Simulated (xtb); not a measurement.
# GFN2-xTB run of C2H6N2O (SMILES [H]/N=C(/N)OC)

What is the vertical ionisation energy of C2H6N2O at GFN2-xTB? 

Program for the calculation: xtb 6.7.1.

9 further runs of the same task are left out: 9 set aside as unsound or not needed.

## (1) The system as given

The species is C2H6N2O (11 atoms), meant as a singlet with charge 0. SMILES: `[H]/N=C(/N)OC`. Geometry: optimised at GFN2-xTB. This is one conformer, not always the lowest.

Bond lengths: C1–O2 1.409 Å, O2–C3 1.373 Å, C3–N4 1.259 Å, C3–N5 1.364 Å, C1–H6 1.088 Å, C1–H7 1.095 Å, C1–H8 1.095 Å, N4–H9 1.012 Å, N5–H10 1.005 Å, N5–H11 1.005 Å. Some angles: C1–O2–C3 117.6°, O2–C3–N4 129.3°, O2–C3–N5 109.8°, N4–C3–N5 120.9°, O2–C1–H6 105.9°, O2–C1–H7 111.3°, O2–C1–H8 111.3°, C3–N4–H9 116.0°, C3–N5–H10 116.5°, C3–N5–H11 115.6°.

## (2) Energy and forces at GFN2-xTB

File .CHRG:

```
0
```

File .UHF:

```
0
```

File start.xyz:

```xyz
11

C     -1.31752    -0.64382     0.70834
O     -0.26051    -0.74220    -0.21783
C      0.59098     0.32924    -0.32573
N      0.61460     1.39872     0.33772
N      1.47023     0.12021    -1.34674
H     -1.88121    -1.57013     0.61555
H     -0.94176    -0.54816     1.73292
H     -1.97016     0.20441     0.47884
H     -0.10895     1.50246     1.03742
H      1.59760    -0.83276    -1.64093
H      2.27219     0.72512    -1.35896
```

Run with:

```sh
$ xtb start.xyz --json --grad --gfn2 > xtb.out 2> xtb.err
```

Standard output:

```text
* xtb version 6.7.1
[...]
          :  # basis functions                  26          :
[...]
          :  # electrons                        30          :
[...]
          :  Hamiltonian                  GFN2-xTB          :
[...]
          :  net charge                          0          :
          :  unpaired electrons                  0          :
[...]
   *** convergence criteria satisfied after 10 iterations ***
[...]
         ::                     SUMMARY                     ::
         :::::::::::::::::::::::::::::::::::::::::::::::::::::
         :: total energy             -17.236888684700 Eh    ::
         :: gradient norm              0.000525715785 Eh/a0 ::
         :: HOMO-LUMO gap              5.390518746408 eV    ::
         ::.................................................::
         :: SCC energy               -17.428771628186 Eh    ::
         :: -> isotropic ES            0.043757198028 Eh    ::
         :: -> anisotropic ES          0.002380563938 Eh    ::
         :: -> anisotropic XC          0.007971420395 Eh    ::
         :: -> dispersion             -0.005111748904 Eh    ::
         :: repulsion energy           0.191882943485 Eh    ::
         :: add. restraining           0.000000000000 Eh    ::
         :: total charge               0.000000000000 e     ::
         :::::::::::::::::::::::::::::::::::::::::::::::::::::
[...]
        15        2.0000           -0.3763651             -10.2414 (HOMO)
        16                         -0.1782672              -4.8509 (LUMO)
[...]
     #   Z          covCN         q      C6AA      α(0)
     1   6 C        3.644     0.046    20.141     6.451
     2   8 O        1.706    -0.307    19.123     5.904
     3   6 C        2.695     0.305    21.823     7.646
     4   7 N        1.785    -0.427    32.102     8.392
     5   7 N        2.649    -0.282    27.276     7.757
     6   1 H        0.925     0.062     2.180     2.309
     7   1 H        0.924     0.040     2.445     2.445
     8   1 H        0.924     0.042     2.420     2.433
     9   1 H        0.860     0.141     1.463     1.895
    10   1 H        0.860     0.186     1.179     1.701
    11   1 H        0.860     0.194     1.136     1.669
[...]
     #   Z sym  total        # sym  WBO       # sym  WBO       # sym  WBO
 ---------------------------------------------------------------------------
     1   6 C    3.945 --     2 O    0.982     6 H    0.980     8 H    0.977
                             7 H    0.977
     2   8 O    2.204 --     3 C    1.014     1 C    0.982     4 N    0.131
     3   6 C    3.936 --     4 N    1.720     5 N    1.177     2 O    1.014
     4   7 N    2.960 --     3 C    1.720     9 H    0.945     5 N    0.134
                             2 O    0.131
     5   7 N    3.274 --     3 C    1.177    10 H    0.947    11 H    0.945
                             4 N    0.134
     6   1 H    0.996 --     1 C    0.980
     7   1 H    0.998 --     1 C    0.977
     8   1 H    0.998 --     1 C    0.977
     9   1 H    0.980 --     4 N    0.945
    10   1 H    0.965 --     5 N    0.947
[...]
molecular dipole:
                 x           y           z       tot (Debye)
 q only:        0.019      -0.461      -0.113
   full:       -0.154      -0.771       0.099       2.014
molecular quadrupole (traceless):
[...]
          | TOTAL ENERGY              -17.236888684700 Eh   |
          | GRADIENT NORM               0.000525715785 Eh/α |
          | HOMO-LUMO GAP               5.390518746408 eV   |
           -------------------------------------------------
[...]
```

Standard error:

```text
normal termination of xtb
```

Run time: 0.025 s. Hardware: 1 thread of Intel Xeon 6975P-C (Granite Rapids), shared host.

## (3) The doublet cation: a single-point energy at GFN2-xTB

File mol.coord:

```
$coord
     -2.489757632895     -1.216645363283      1.338574272296  c
     -0.492288773274     -1.402552839971     -0.411646600632  o
      1.116790345131      0.622163980641     -0.615548049479  c
      1.161429455647      2.643205283941      0.638202086261  n
      2.778335819661      0.227162087715     -2.544962202174  n
     -3.554967903455     -2.967111900606      1.163213357109  h
     -1.779659026497     -1.035864713570      3.274736636982  h
     -3.723062821693      0.386277027409      0.904878347242  h
     -0.205879992100      2.839247361836      1.960445345388  h
      3.019024566976     -1.573693996722     -3.100912069134  h
      4.293814913387      1.370287656119     -2.568054655417  h
$end
```

Run with:

```sh
$ xtb mol.coord --gfn 2 -c 1 -u 1 > xtb.out 2> xtb.err
```

Standard output (excerpt; [...] marks lines left out):

```text
* xtb version 6.7.1
[...]
          :  # basis functions                  26          :
[...]
          :  # electrons                        29          :
[...]
          :  Hamiltonian                  GFN2-xTB          :
[...]
          :  net charge                          1          :
          :  unpaired electrons                  1          :
[...]
   *** convergence criteria satisfied after 19 iterations ***
[...]
         ::                     SUMMARY                     ::
         :::::::::::::::::::::::::::::::::::::::::::::::::::::
         :: total energy             -16.715280533564 Eh    ::
         :: gradient norm              0.073470148532 Eh/a0 ::
         :: HOMO-LUMO gap              5.767173464382 eV    ::
         ::.................................................::
         :: SCC energy               -16.907161156736 Eh    ::
         :: -> isotropic ES            0.118018649793 Eh    ::
         :: -> anisotropic ES         -0.006598174317 Eh    ::
         :: -> anisotropic XC          0.010502107775 Eh    ::
         :: -> dispersion             -0.004271765081 Eh    ::
         :: repulsion energy           0.191880623173 Eh    ::
         :: add. restraining           0.000000000000 Eh    ::
         :: total charge               1.000000000000 e     ::
         :::::::::::::::::::::::::::::::::::::::::::::::::::::
[...]
        15        1.5381           -0.6518172             -17.7368 (HOMO)
        16                         -0.4398774             -11.9697 (LUMO)
[...]
molecular dipole:
                 x           y           z       tot (Debye)
 q only:        0.476       0.022      -0.156
   full:        0.406      -0.110       0.001       1.069
molecular quadrupole (traceless):
[...]
          | TOTAL ENERGY              -16.715280533564 Eh   |
          | GRADIENT NORM               0.073470148532 Eh/α |
          | HOMO-LUMO GAP               5.767173464382 eV   |
           -------------------------------------------------
[...]
```

Standard error:

```text
normal termination of xtb
```

It took 0.029 s on 1 thread of Intel Xeon 6975P-C (Granite Rapids), shared host.

## (4) Outcome

At GFN2-xTB:

```
                                          quantity          value
                     singlet C2H6N2O: total energy   -17.23689 Eh
                    singlet C2H6N2O: dipole moment         2.01 D
                      singlet C2H6N2O: HOMO energy      -10.24 eV
                      singlet C2H6N2O: LUMO energy       -4.85 eV
                    singlet C2H6N2O: HOMO–LUMO gap        5.39 eV
                singlet C2H6N2O: dispersion energy  -13.42 kJ/mol
         singlet C2H6N2O: largest force on an atom     0.014 eV/Å
   singlet C2H6N2O: mean polarisability (D4 model)     48.6 bohr³
                      doublet cation: total energy   -16.71528 Eh
       doublet cation: HOMO energy (partly filled)      -17.74 eV
                       doublet cation: LUMO energy      -11.97 eV
                 doublet cation: dispersion energy  -11.22 kJ/mol
    doublet cation: mean polarisability (D4 model)     44.6 bohr³
vertical ionisation energy (to the doublet cation)      14.194 eV
```

In words: Removing an electron at fixed nuclei costs 14.19 eV (327 kcal/mol). No empirical shift is applied, and without it xTB methods put this difference several eV too high. Mulliken charges (doublet cation) run from -0.18 on N4 to +0.31 on C3.
